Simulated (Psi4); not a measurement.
**C2Cl2O2 (oxalyl chloride): MP2/cc-pVDZ**

Aim: the energy change on altering one bond length of C2Cl2O2 (oxalyl chloride) at MP2/cc-pVDZ, from 2 runs. 

The results are computed with Psi4 1.11.

### 1 The system as given

C2Cl2O2: 6 atoms, total charge 0, spin state singlet. As SMILES, `O=C(Cl)C(=O)Cl`. Geometry: relaxed at PBE0-D4/def2-TZVP. This is one conformer, not always the lowest.

Bond lengths: O1–C2 1.178 Å, C2–Cl3 1.739 Å, C2–C4 1.549 Å, C4–O5 1.178 Å, C4–Cl6 1.739 Å. Angles: O1–C2–Cl3 124.1°, O1–C2–C4 124.2°, Cl3–C2–C4 111.7°, C2–C4–O5 124.2°, C2–C4–Cl6 111.7°, O5–C4–Cl6 124.1°.

### 2 The energy at MP2/cc-pVDZ

input.json reads:

```json
{
  "schema_name": "qcschema_input",
  "schema_version": 1,
  "molecule": {
    "schema_name": "qcschema_molecule",
    "schema_version": 2,
    "symbols": ["O", "C", "Cl", "C", "O", "Cl"],
    "geometry": [-1.26142998, 0.10994427, -3.02626411, -0.69290588, -0.74583711, -1.05218061, -1.30733143, -3.84211557, -0.14176725, 0.69509796, 0.74513791, 1.05121685, 1.27985481, -0.11587801, 3.01827057, 1.28673342, 3.84874851, 0.15070566],
    "molecular_charge": 0,
    "molecular_multiplicity": 1,
    "fix_symmetry": "c1"
  },
  "driver": "energy",
  "model": {
    "method": "mp2",
    "basis": "cc-pVDZ"
  },
  "keywords": {
    "puream": true,
    "e_convergence": 1e-09,
    "d_convergence": 1e-08,
    "scf_type": "pk",
    "num_frozen_docc": 14,
    "mp2_type": "conv"
  }
}
```

Command:

```
$ psi4 --qcschema input.json -n 1 --memory 2200MB
```

stdout:

```text
[...]
  Running in c1 symmetry.
[...]
  Nuclear repulsion =  328.320572333126904
[...]
  Multiplicity = 1
[...]
  Nalpha       = 31
  Nbeta        = 31
[...]
    Number of basis functions: 92
[...]
   @RHF iter   1: -1144.28260871117163   -4.51401e-01   6.96484e-03 ADIIS/DIIS
[...]
   @RHF iter  12: -1144.46618577470258   -6.82121e-13   3.96421e-09 DIIS
[...]
    Orbital Energies [Eh]
    ---------------------
    Doubly Occupied:
       1A   -104.877041     2A   -104.877041     3A    -20.642776
       4A    -20.642773     5A    -11.451661     6A    -11.451155
       7A    -10.605211     8A    -10.605195     9A     -8.072673
      10A     -8.072673    11A     -8.069130    12A     -8.069129
      13A     -8.068798    14A     -8.068798    15A     -1.506459
      16A     -1.489540    17A     -1.179403    18A     -1.175372
      19A     -0.953255    20A     -0.783962    21A     -0.748638
      22A     -0.724407    23A     -0.677806    24A     -0.667807
      25A     -0.601569    26A     -0.561584    27A     -0.511436
      28A     -0.500271    29A     -0.490158    30A     -0.487891
      31A     -0.466552
[...]
  @RHF Final Energy: -1144.46618577470258
   => Energetics <=
    Nuclear Repulsion Energy =            328.3205723331269041
    One-Electron Energy =               -2231.3731920621121390
    Two-Electron Energy =                 758.5864339542827111
    Total Energy =                      -1144.4661857747025806
[...]
 Multipole Moments:
 ------------------------------------------------------------------------------------
     Multipole            Electronic (a.u.)      Nuclear  (a.u.)        Total (a.u.)
 ------------------------------------------------------------------------------------
 L = 1.  Multiply by 2.5417464519 to convert [e a0] to [Debye]
 Dipole X            :         -0.0104224            0.0069692           -0.0034532
 Dipole Y            :          0.0033576           -0.0022437            0.0011139
 Dipole Z            :          0.0045218           -0.0030252            0.0014966
 Magnitude           :                                                    0.0039249
[...]
	SCS-MP2 Total Energy (a.u.)        : -1145.31676752996259
	SOS-MP2 Total Energy (a.u.)        : -1145.29811617250948
	SCSN-MP2 Total Energy (a.u.)       : -1144.90255667285533
[...]
	SOS-PI-MP2 Total Energy (a.u.)     : -1145.36211081849478
[...]
	MP2 Total Energy (a.u.)            : -1145.35407024486813
[...]
```

The result, in JSON:

```text
{
 "driver": "energy",
 "model": {
  "method": "mp2",
  "basis": "cc-pVDZ"
 },
 "success": true,
 "return_result": -1145.3540702448681,
 "properties": {
  "calcinfo_nbasis": 92,
  "calcinfo_nmo": 92,
  "calcinfo_nalpha": 31,
  "calcinfo_nbeta": 31,
  "calcinfo_natom": 6,
  "nuclear_repulsion_energy": 328.3205723331269,
  "return_energy": -1145.3540702448681,
  "scf_one_electron_energy": -2231.373192062112,
  "scf_two_electron_energy": 758.5864339542827,
  "scf_dipole_moment": [-0.003453201256453653, 0.0011139136812641226, 0.0014965978604789543],
  "scf_total_energy": -1144.4661857747026,
  "scf_iterations": 12,
  "mp2_same_spin_correlation_energy": -0.24793801031404955,
  "mp2_opposite_spin_correlation_energy": -0.6399464598515002,
  "mp2_singles_energy": 0.0,
  "mp2_doubles_energy": -0.8878844701655498,
  "mp2_correlation_energy": -0.8878844701655453,
  "mp2_total_energy": -1145.3540702448681
 }
}
```

It took 17 s on 1 thread of Intel Xeon 6975P-C (Granite Rapids), shared host; peak memory 0.49 GiB.

### 3 The distorted shape

job.py reads:

```python
import psi4

psi4.set_memory('2200 MB')
psi4.set_num_threads(1)
psi4.core.set_output_file('run.log', False)

molecule = psi4.geometry("""
0 1
O     -1.34914351     0.23909571    -3.32132028
C     -0.78061941    -0.61668566    -1.34723678
Cl    -1.39504496    -3.71296413    -0.43682342
C      0.60738443     0.87428935     0.75616068
O      1.27985481    -0.11587801     3.01827057
Cl     1.19901989     3.97789995    -0.14435051
units au
symmetry c1
""")

psi4.set_options({
    'basis': 'cc-pVDZ',
    'puream': True,
    'e_convergence': 1e-09,
    'd_convergence': 1e-08,
    'scf_type': 'pk',
    'num_frozen_docc': 14,
    'mp2_type': 'conv',
})

result, w = psi4.energy("mp2", molecule=molecule, return_wfn=True)
print(f'total energy {result:.8f} hartree = {result * 27.211386:.5f} eV')
for k, v in sorted(psi4.core.scalar_variables().items()):
    print(f'{k:45s} {v:18.10f}')
```

Command:

```
$ python job.py
```

run.log:

```text
[...]
  Running in c1 symmetry.
[...]
  Nuclear repulsion =  322.366801589235763
[...]
  Multiplicity = 1
[...]
  Nalpha       = 31
  Nbeta        = 31
[...]
    Number of basis functions: 92
[...]
   @RHF iter   1: -1144.18432522423018   -7.28777e-01   7.62097e-03 DIIS/ADIIS
[...]
   @RHF iter  15: -1144.41498223193798   -2.27374e-12   7.00969e-09 DIIS
[...]
    Orbital Energies [Eh]
    ---------------------
    Doubly Occupied:
       1A   -104.897583     2A   -104.879494     3A    -20.649527
       4A    -20.642254     5A    -11.472216     6A    -11.461972
       7A    -10.624477     8A    -10.607532     9A     -8.091964
      10A     -8.088390    11A     -8.087971    12A     -8.075011
      13A     -8.071426    14A     -8.071074    15A     -1.505497
      16A     -1.384096    17A     -1.191236    18A     -1.178922
      19A     -0.963010    20A     -0.784334    21A     -0.725754
      22A     -0.717332    23A     -0.655875    24A     -0.649472
      25A     -0.569952    26A     -0.550902    27A     -0.516914
      28A     -0.498807    29A     -0.494788    30A     -0.481296
      31A     -0.477552
[...]
  @RHF Final Energy: -1144.41498223193798
   => Energetics <=
    Nuclear Repulsion Energy =            322.3668015892357630
    One-Electron Energy =               -2219.4303091213005246
    Two-Electron Energy =                 752.6485253001268347
    Total Energy =                      -1144.4149822319377563
[...]
 Multipole Moments:
 ------------------------------------------------------------------------------------
     Multipole            Electronic (a.u.)      Nuclear  (a.u.)        Total (a.u.)
 ------------------------------------------------------------------------------------
 L = 1.  Multiply by 2.5417464519 to convert [e a0] to [Debye]
 Dipole X            :         -0.0911847            0.0179297           -0.0732550
 Dipole Y            :          0.2077161           -0.0183821            0.1893340
 Dipole Z            :         -0.3286576            0.0338442           -0.2948134
 Magnitude           :                                                    0.3579505
[...]
	SCS-MP2 Total Energy (a.u.)        : -1145.29036208161301
	SOS-MP2 Total Energy (a.u.)        : -1145.20547936497428
	SCSN-MP2 Total Energy (a.u.)       : -1144.86316297579128
[...]
	SOS-PI-MP2 Total Energy (a.u.)     : -1145.33722888714692
[...]
	MP2 Total Energy (a.u.)            : -1145.32837799271829
[...]
```

Standard output:

```text
total energy -1145.32837799 hartree = -31165.97259 eV
CURRENT CORRELATION ENERGY                         -0.9133957608
CURRENT ENERGY                                  -1145.3283779927
CURRENT REFERENCE ENERGY                        -1144.4149822319
DD SOLVATION ENERGY                                 0.0000000000
HF KINETIC ENERGY                                1143.8256566750
HF POTENTIAL ENERGY                             -2288.2406389070
HF TOTAL ENERGY                                 -1144.4149822319
HF VIRIAL RATIO                                     2.0005152232
MP2 CORRELATION ENERGY                             -0.9133957608
MP2 DOUBLES ENERGY                                 -0.9133957608
MP2 OPPOSITE-SPIN CORRELATION ENERGY               -0.6587476109
MP2 SAME-SPIN CORRELATION ENERGY                   -0.2546481499
MP2 SINGLES ENERGY                                  0.0000000000
MP2 TOTAL ENERGY                                -1145.3283779927
NUCLEAR REPULSION ENERGY                          322.3668015892
ONE-ELECTRON ENERGY                             -2219.4303091213
PCM POLARIZATION ENERGY                             0.0000000000
PE ENERGY                                           0.0000000000
SCF ITERATION ENERGY                            -1144.4149822319
SCF ITERATIONS                                     15.0000000000
SCF TOTAL ENERGY                                -1144.4149822319
SCS(N)-MP2 CORRELATION ENERGY                      -0.4481807439
SCS(N)-MP2 TOTAL ENERGY                         -1144.8631629758
SCS-MP2 CORRELATION ENERGY                         -0.8753798497
SCS-MP2 TOTAL ENERGY                            -1145.2903620816
SCS-MP2-VDW CORRELATION ENERGY                     -0.9705210169
SCS-MP2-VDW TOTAL ENERGY                        -1145.3855032488
SOS-MP2 CORRELATION ENERGY                         -0.7904971330
SOS-MP2 TOTAL ENERGY                            -1145.2054793650
SOS-PI-MP2 CORRELATION ENERGY                      -0.9222466552
SOS-PI-MP2 TOTAL ENERGY                         -1145.3372288871
TWO-ELECTRON ENERGY                               752.6485253001
```

It took 17 s on 1 thread of Intel Xeon 6975P-C (Granite Rapids), shared host; peak memory 0.48 GiB.

### 4 What came out

At MP2/cc-pVDZ, 14 core orbitals frozen:

| quantity | value |
| --- | --- |
| first shape: total energy | -1145.35407 Eh |
| first shape: HOMO energy (Hartree–Fock orbitals) | -12.70 eV |
| first shape: LUMO energy (Hartree–Fock orbitals) | 0.77 eV |
| first shape: HOMO–LUMO gap (Hartree–Fock orbitals) | 13.47 eV |
| first shape: correlation energy (14 core orbitals frozen) | -887.9 mEh |
| distorted shape: total energy | -1145.32838 Eh |
| distorted shape: HOMO energy (Hartree–Fock orbitals) | -12.99 eV |
| distorted shape: LUMO energy (Hartree–Fock orbitals) | -0.09 eV |
| distorted shape: HOMO–LUMO gap (Hartree–Fock orbitals) | 12.91 eV |
| distorted shape: correlation energy (14 core orbitals frozen) | -913.4 mEh |
| energy change with the C4–O5 bond stretched from 1.178 to 1.354 Å | 0.699 eV |

In words: With the C4–O5 bond stretched from 1.178 to 1.354 Å the energy rises by 0.70 eV (16.1 kcal/mol). The first shape isn't relaxed at this level, so the change isn't measured from a minimum.
